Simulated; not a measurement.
Species: C2H3O2, charge 0, doublet. C2H3O2 (SMILES [CH2]OC=O, doublet).
B3LYP-D3(BJ)/def2-TZVP minimum from the program:
```
O
C 1 1.3604
O 2 1.1951 1 125.32
C 1 1.3612 2 118.71 3 0.00
H 4 1.0748 1 114.14 2 180.00
H 4 1.0762 5 126.70 1 -180.00
H 2 1.0948 3 126.24 1 180.00
```
Charge 0, spin multiplicity 2.

Atomisation energy term by term, kcal/mol (programs: the program). UHF or UKS for unpaired electrons; spin-orbit terms are left out. Cores are frozen in correlated methods. Rows without X2C or -DK are non-relativistic. CBS(X,Y): correlation extrapolated as X^-3, Hartree-Fock from the larger set. A bracket is a step between two methods taken in the basis named. 'core' is core correlation in cc-pwCVTZ, 'X2C' scalar relativity in cc-pVTZ-DK, both at CCSD(T). For partners of very few electrons the exact lower level stands in for a higher one.

```tsv
term	basis	kcal/mol
Hartree-Fock	cc-pVQZ	463.79
CCSD correlation	CBS(cc-pVTZ,cc-pVQZ)	196.60
(T)	CBS(cc-pVTZ,cc-pVQZ)	16.10
CCSDT(Q) - CCSD(T)	cc-pVDZ	1.05
core correlation	cc-pwCVTZ	2.71
scalar relativity	X2C, cc-pVTZ-DK	-0.78
minus zero-point energy	B3LYP-D3(BJ)/def2-TZVP, harmonic	-29.37
sum: D0		650.1
```
